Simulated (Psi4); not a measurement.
# MP3/6-31G(d) (spherical functions) run of CCl3F (trichlorofluoromethane)

What is the vertical singlet–triplet gap of CCl3F (trichlorofluoromethane) at MP3/6-31G* (spherical functions)? 

The calculation is run with Psi4 1.11.

### Step 1. The structure to begin with

CCl3F has 5 atoms, charge 0, and is taken as a singlet. SMILES: `FC(Cl)(Cl)Cl`. Geometry: relaxed at PBE0-D4/def2-TZVP.

Bond lengths: F1–C2 1.333 Å, C2–Cl3 1.760 Å, C2–Cl4 1.760 Å, C2–Cl5 1.760 Å. Angles: F1–C2–Cl3 108.5°, F1–C2–Cl4 108.5°, F1–C2–Cl5 108.5°, Cl3–C2–Cl4 110.4°, Cl3–C2–Cl5 110.4°, Cl4–C2–Cl5 110.4°.

### Step 2. The energy at MP3/6-31G(d) (spherical functions)

run.py

```python
import numpy as np
from ase.calculators.psi4 import Psi4
from ase import Atoms

atoms = Atoms(['F', 'C', 'Cl', 'Cl', 'Cl'], positions=[
    [0.911880, -0.820730, 0.677360],
    [0.044670, -0.040210, 0.033190],
    [-1.384510, 0.157610, 1.040990],
    [-0.379970, -0.814480, -1.489160],
    [0.807920, 1.517810, -0.262390],
])
calc = Psi4(atoms=atoms, method='mp3', basis='6-31G*', memory='2200MB', num_threads=1, charge=0, multiplicity=1, label='psi4-calc', reference='rhf')
calc.psi4.set_options({'puream': True, 'e_convergence': 1e-09, 'd_convergence': 1e-08, 'scf_type': 'pk', 'num_frozen_docc': 17, 'mp_type': 'conv'})
atoms.calc = calc

print(f'energy: {atoms.get_potential_energy():.6f} eV')
```

Run with:

```bash
$ python run.py
```

psi4-calc.dat:

```text
[...]
  Running in c1 symmetry.
[...]
  Nuclear repulsion =  368.460948749158433
[...]
  Multiplicity = 1
[...]
  Nalpha       = 33
  Nbeta        = 33
[...]
    Number of basis functions: 82
[...]
   @RHF iter   1: -1515.54726403449899    6.28295e-02   6.66367e-03 ADIIS/DIIS
[...]
   @RHF iter  11: -1515.70497815311887   -1.04592e-11   5.93532e-09 DIIS
[...]
    Orbital Energies [Eh]
    ---------------------
    Doubly Occupied:
       1A   -104.860043     2A   -104.860042     3A   -104.860019
       4A    -26.363932     5A    -11.524406     6A    -10.600783
       7A    -10.600782     8A    -10.600754     9A     -8.069339
      10A     -8.069328    11A     -8.069326    12A     -8.065385
      13A     -8.065384    14A     -8.065379    15A     -8.065355
      16A     -8.065353    17A     -8.065353    18A     -1.696392
      19A     -1.253160    20A     -1.138781    21A     -1.138779
      22A     -0.899968    23A     -0.766274    24A     -0.766274
      25A     -0.746402    26A     -0.608900    27A     -0.608900
      28A     -0.527066    29A     -0.512128    30A     -0.512127
      31A     -0.479412    32A     -0.479411    33A     -0.464432
[...]
  @RHF Final Energy: -1515.70497815311887
   => Energetics <=
    Nuclear Repulsion Energy =            368.4609487491584332
    One-Electron Energy =               -2829.3931119452631719
    Two-Electron Energy =                 945.2271850429858659
    Total Energy =                      -1515.7049781531188728
[...]
 Multipole Moments:
 ------------------------------------------------------------------------------------
     Multipole            Electronic (a.u.)      Nuclear  (a.u.)        Total (a.u.)
 ------------------------------------------------------------------------------------
 L = 1.  Multiply by 2.5417464519 to convert [e a0] to [Debye]
 Dipole X            :          0.2880118           -0.4077951           -0.1197833
 Dipole Y            :         -0.2592254            0.3670308            0.1078054
 Dipole Z            :          0.2139617           -0.3029148           -0.0889531
 Magnitude           :                                                    0.1840725
[...]
	SCS-MP2 Total Energy (a.u.)        : -1516.36778625114016
	SOS-MP2 Total Energy (a.u.)        : -1516.35437032872005
[...]
	SOS-PI-MP2 Total Energy (a.u.)     : -1516.40432357299710
[...]
	MP2 Total Energy (a.u.)            : -1516.39461809598106
[...]
	SCS-MP3 Total Energy (a.u.)        : -1516.37510085478016
[...]
	MP3 Total Energy (a.u.)            : -1516.42387651054150
[...]
```

Standard output:

```text
energy: -41263.995480 eV
```

Wall time 18 s (1 thread of Intel Xeon at 2.50GHz (Skylake/Cascade Lake), shared host); peak memory 0.43 GiB.

### Step 3. The triplet

ccl3f.xyz

```xyz
5
CCl3F
F      0.911880    -0.820730     0.677360
C      0.044670    -0.040210     0.033190
Cl    -1.384510     0.157610     1.040990
Cl    -0.379970    -0.814480    -1.489160
Cl     0.807920     1.517810    -0.262390
```

ccl3f.py

```python
import psi4

psi4.set_memory('2200 MB')
psi4.set_num_threads(1)
psi4.set_output_file('output.dat', False)

with open('ccl3f.xyz') as f:
    atoms = ''.join(f.readlines()[2:])
molecule = psi4.geometry('0 3\n' + atoms + 'symmetry c1')

options = {'basis': '6-31G*', 'reference': 'uhf', 'puream': True, 'e_convergence': 1e-09, 'd_convergence': 1e-08, 'scf_type': 'pk', 'num_frozen_docc': 17, 'maxiter': 100, 'mp_type': 'conv'}
psi4.set_options(options)

e_tot = psi4.energy("mp3", molecule=molecule)
print('E =', round(e_tot, 9))
```

Run with:

```bash
$ python ccl3f.py
```

output.dat:

```text
[...]
  Running in c1 symmetry.
[...]
  Nuclear repulsion =  368.460948749158433
[...]
  Multiplicity = 3
[...]
  Nalpha       = 34
  Nbeta        = 32
[...]
    Number of basis functions: 82
[...]
   @UHF iter   1: -1515.35206877094947    2.58025e-01   4.80008e-03 ADIIS/DIIS
[...]
   @UHF iter  17: -1515.43201412496182    4.54747e-13   5.26267e-09 DIIS
[...]
   @S^2 Observed:                2.033124295E+00
[...]
    Orbital Energies [Eh]
    ---------------------
    Alpha Occupied:
       1A   -104.881416     2A   -104.881413     3A   -104.881391
       4A    -26.364414     5A    -11.472416     6A    -10.620332
       7A    -10.620330     8A    -10.620313     9A     -8.093430
      10A     -8.093427    11A     -8.093420    12A     -8.089530
      13A     -8.089521    14A     -8.089518    15A     -8.082402
      16A     -8.082399    17A     -8.082397    18A     -1.695147
      19A     -1.279223    20A     -1.170774    21A     -1.170771
      22A     -0.920875    23A     -0.783749    24A     -0.769093
      25A     -0.769092    26A     -0.628667    27A     -0.628666
      28A     -0.548580    29A     -0.548578    30A     -0.542668
      31A     -0.512376    32A     -0.502460    33A     -0.502458
      34A     -0.209350
[...]
  @UHF Final Energy: -1515.43201412496182
   => Energetics <=
    Nuclear Repulsion Energy =            368.4609487491584332
    One-Electron Energy =               -2828.7737879313681333
    Two-Electron Energy =                 944.8808250572479892
    Total Energy =                      -1515.4320141249618246
  UHF NO Occupations:
  HONO-2 :   32  A 1.9961571
  HONO-1 :   33  A 1.0000000
[...]
 Multipole Moments:
 ------------------------------------------------------------------------------------
     Multipole            Electronic (a.u.)      Nuclear  (a.u.)        Total (a.u.)
 ------------------------------------------------------------------------------------
 L = 1.  Multiply by 2.5417464519 to convert [e a0] to [Debye]
 Dipole X            :          0.3510322           -0.4077951           -0.0567630
 Dipole Y            :         -0.3158874            0.3670308            0.0511434
 Dipole Z            :          0.2607457           -0.3029148           -0.0421691
 Magnitude           :                                                    0.0872692
[...]
	SCS-MP2 Total Energy (a.u.)        : -1516.11910135501057
	SOS-MP2 Total Energy (a.u.)        : -1516.10182083556901
[...]
	SOS-PI-MP2 Total Energy (a.u.)     : -1516.15334442869266
[...]
	MP2 Total Energy (a.u.)            : -1516.15366239389368
[...]
	SCS-MP3 Total Energy (a.u.)        : -1516.12531501056696
[...]
	MP3 Total Energy (a.u.)            : -1516.17851701611903
[...]
```

On the terminal:

```text
E = -1516.178517016
```

Wall time 26 s (1 thread of Intel Xeon at 2.50GHz (Skylake/Cascade Lake), shared host); peak memory 0.43 GiB.

### Step 4. What came out

At MP3/6-31G* (spherical functions), 17 core orbitals frozen:

| quantity | value |
| --- | --- |
| singlet: total energy | -1516.42388 Eh |
| singlet: HOMO energy (Hartree–Fock orbitals) | -12.64 eV |
| singlet: LUMO energy (Hartree–Fock orbitals) | 2.94 eV |
| singlet: HOMO–LUMO gap (Hartree–Fock orbitals) | 15.58 eV |
| singlet: correlation energy (17 core orbitals frozen) | -718.9 mEh |
| triplet: total energy | -1516.17852 Eh |
| triplet: HOMO energy (Hartree–Fock orbitals) (highest over α and β) | -5.70 eV |
| triplet: LUMO energy (Hartree–Fock orbitals) (lowest over α and β) | -4.84 eV |
| triplet: correlation energy (17 core orbitals frozen) | -746.5 mEh |
| triplet: ⟨S²⟩ of the reference determinant | 2.033 |
| vertical energy of the triplet above the singlet | 6.677 eV |

In words: At this shape the triplet lies 6.68 eV (154 kcal/mol) above the singlet.
